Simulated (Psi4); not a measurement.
# C2H3F3 (1,1,2-trifluoroethane): DSD-PBEP86/def2-SVP (density fitting for correlation)

Aim: the vertical singlet–triplet gap of C2H3F3 (1,1,2-trifluoroethane) at DSD-PBEP86/def2-SVP (density fitting for correlation), from 2 runs. The job is set up through a Python script.

Program for the calculation: Psi4 1.11.

8 further runs of the same task are left out: 8 that didn't finish.

## (1) Starting point

C2H3F3: 8 atoms, total charge 0, spin state singlet. As SMILES, `FCC(F)F`. The coordinates come from a PBE0-D4/def2-TZVP relaxation. This is one conformer, not always the lowest.

Bond lengths: F1–C2 1.372 Å, C2–C3 1.509 Å, C3–F4 1.352 Å, C3–F5 1.356 Å, C2–H6 1.093 Å, C2–H7 1.093 Å, C3–H8 1.095 Å. Some angles: F1–C2–C3 109.3°, C2–C3–F4 110.4°, C2–C3–F5 108.3°, F4–C3–F5 107.9°, F1–C2–H6 109.4°, F1–C2–H7 109.2°, C3–C2–H6 109.5°, C3–C2–H7 109.4°, C2–C3–H8 113.0°, F4–C3–H8 108.2°.

## (2) The energy at DSD-PBEP86/def2-SVP (density fitting for correlation)

File c2h3f3.xyz:

```xyz
8
C2H3F3
F     -1.142800    -0.681000     1.163100
C     -0.188200     0.195100     0.711800
C      0.172900    -0.152400    -0.711300
F      0.824200    -1.335800    -0.756500
F      1.011700     0.803600    -1.182200
H      0.701700     0.118900     1.342500
H     -0.588500     1.211500     0.747300
H     -0.698800    -0.217000    -1.370500
```

File calc.py:

```python
import psi4

psi4.set_memory(1600000000)
psi4.set_num_threads(1)
psi4.set_output_file('run.log', False)

with open('c2h3f3.xyz') as f:
    atoms = ''.join(f.readlines()[2:])
mol = psi4.geometry('0 1\n' + atoms + 'symmetry c1\nno_reorient\nno_com')

options = {'basis': 'def2-SVP', 'puream': True, 'e_convergence': 1e-09, 'd_convergence': 1e-08, 'scf_type': 'pk', 'dft_radial_points': 99, 'dft_spherical_points': 590, 'num_frozen_docc': 5}
psi4.set_options(options)

energy_value = psi4.energy('dsd-pbep86')
print(f'total energy {energy_value:.8f} hartree = {energy_value * 27.211386:.5f} eV')
```

The run is started by

```
$ python calc.py
```

run.log:

```text
[...]
  Running in c1 symmetry.
[...]
  Nuclear repulsion =  191.359785586364609
[...]
  Multiplicity = 1
[...]
  Nalpha       = 21
  Nbeta        = 21
[...]
    Number of basis functions: 85
[...]
   @RKS iter   1:  -376.10478207822734   -5.03938e-01   4.38950e-03 DIIS/ADIIS
[...]
   @RKS iter  12:  -376.16030295656390   -2.27374e-13   2.66471e-09 DIIS
[...]
    Orbital Energies [Eh]
    ---------------------
    Doubly Occupied:
       1A    -25.753529     2A    -25.748156     3A    -25.732996
       4A    -11.043910     5A    -10.965392     6A     -1.517837
       7A     -1.459737     8A     -1.451039     9A     -0.957686
      10A     -0.823397    11A     -0.724615    12A     -0.709160
      13A     -0.696177    14A     -0.645756    15A     -0.639627
      16A     -0.593757    17A     -0.590139    18A     -0.563551
      19A     -0.539123    20A     -0.492653    21A     -0.463226
[...]
  @RKS Final Energy:  -376.16030295656390
   => Energetics <=
    Nuclear Repulsion Energy =            191.3597855863646089
    One-Electron Energy =                -902.0105527874020481
    Two-Electron Energy =                 346.8253303652017507
    DFT Exchange-Correlation Energy =     -12.3348661207282539
    Empirical Dispersion Energy =           0.0000000000000000
    VV10 Nonlocal Energy =                  0.0000000000000000
    Total Energy =                       -376.1603029565638963
[...]
 Multipole Moments:
 ------------------------------------------------------------------------------------
     Multipole            Electronic (a.u.)      Nuclear  (a.u.)        Total (a.u.)
 ------------------------------------------------------------------------------------
 L = 1.  Multiply by 2.5417464519 to convert [e a0] to [Debye]
 Dipole X            :        -10.7690648           10.5078221           -0.2612427
 Dipole Y            :         18.6474876          -18.0453727            0.6021149
 Dipole Z            :         11.9098359          -11.8260951            0.0837409
 Magnitude           :                                                    0.6616666
[...]
```

On the terminal:

```text
total energy -376.58754313 hartree = -10247.46900 eV
```

Run time: 17 s. Hardware: 1 thread of AMD EPYC 7R43 (Zen 3), shared host; peak memory 0.78 GiB.

## (3) The triplet

File c2h3f3.py:

```python
import psi4

psi4.set_memory('1600 MB')
psi4.set_num_threads(1)
psi4.core.set_output_file('psi4.out', False)

mol = psi4.geometry("""
0 3
F     -2.15957902    -1.28690349     2.19794046
C     -0.35564646     0.36868557     1.34510706
C      0.32673365    -0.28799426    -1.34416219
F      1.55751227    -2.52429616    -1.42957781
F      1.91183592     1.51858391    -2.23403422
H      1.32602082     0.22468844     2.53695732
H     -1.11210382     2.28940320     1.41219233
H     -1.32054062    -0.41007057    -2.58986965
units bohr
symmetry c1
""")

options = {'reference': 'uks', 'puream': True, 'e_convergence': 1e-09, 'd_convergence': 1e-08, 'scf_type': 'pk', 'dft_radial_points': 99, 'dft_spherical_points': 590, 'num_frozen_docc': 5, 'maxiter': 200}
psi4.set_options(options)

E = psi4.energy('dsd-pbep86/def2-SVP', molecule=mol)
print('E =', round(E, 9))
```

The run is started by

```
$ python c2h3f3.py
```

psi4.out:

```text
[...]
  Running in c1 symmetry.
[...]
  Nuclear repulsion =  191.359785649963328
[...]
  Multiplicity = 3
[...]
  Nalpha       = 22
  Nbeta        = 20
[...]
    Number of basis functions: 85
[...]
   @UKS iter   1:  -375.68606421517842   -8.52200e-02   4.85431e-03 ADIIS/DIIS
[...]
   @UKS iter  35:  -375.77736649353875   -4.26326e-12   2.79302e-09 DIIS
[...]
   @S^2 Observed:                2.013561461E+00
[...]
    Orbital Energies [Eh]
    ---------------------
    Alpha Occupied:
       1A    -25.815426     2A    -25.766690     3A    -25.754648
       4A    -11.084444     5A    -10.959114     6A     -1.555018
       7A     -1.531021     8A     -1.467294     9A     -1.003421
      10A     -0.848533    11A     -0.760265    12A     -0.749144
      13A     -0.735826    14A     -0.704762    15A     -0.687232
      16A     -0.642549    17A     -0.608885    18A     -0.578668
      19A     -0.571841    20A     -0.519101    21A     -0.500485
      22A     -0.087016
    Alpha Virtual:
      23A      0.142058    24A      0.160363    25A      0.195968
[...]
  @UKS Final Energy:  -375.77736649353875
   => Energetics <=
    Nuclear Repulsion Energy =            191.3597856499633281
    One-Electron Energy =                -901.0224527694837207
    Two-Electron Energy =                 346.1972429829373823
    DFT Exchange-Correlation Energy =     -12.3119423569557398
    Empirical Dispersion Energy =           0.0000000000000000
    VV10 Nonlocal Energy =                  0.0000000000000000
    Total Energy =                       -375.7773664935387501
[...]
 Multipole Moments:
 ------------------------------------------------------------------------------------
     Multipole            Electronic (a.u.)      Nuclear  (a.u.)        Total (a.u.)
 ------------------------------------------------------------------------------------
 L = 1.  Multiply by 2.5417464519 to convert [e a0] to [Debye]
 Dipole X            :          0.8013473           -1.2002167           -0.3988694
 Dipole Y            :         -1.9115689            2.1837562            0.2721874
 Dipole Z            :         -1.3429410            1.4030447            0.0601037
 Magnitude           :                                                    0.4866161
[...]
```

Standard output:

```text
E = -376.225443118
```

It took 71 s on 1 thread of AMD EPYC 7R43 (Zen 3), shared host; peak memory 0.78 GiB.

## (4) Summary of results

Level: DSD-PBEP86/def2-SVP (density fitting for correlation), 5 core orbitals frozen.

| quantity | value |
| --- | --- |
| singlet: total energy | -376.58754 Eh |
| singlet: HOMO energy (SCF part's orbitals) | -12.61 eV |
| singlet: LUMO energy (SCF part's orbitals) | 4.00 eV |
| singlet: HOMO–LUMO gap (SCF part's orbitals) | 16.60 eV |
| triplet: total energy | -376.22544 Eh |
| triplet: HOMO energy (SCF part's orbitals) (highest over α and β) | -2.37 eV |
| triplet: ⟨S²⟩ | 2.014 |
| vertical energy of the triplet above the singlet | 9.853 eV |

What this shows: At this shape the triplet lies 9.85 eV (227 kcal/mol) above the singlet.
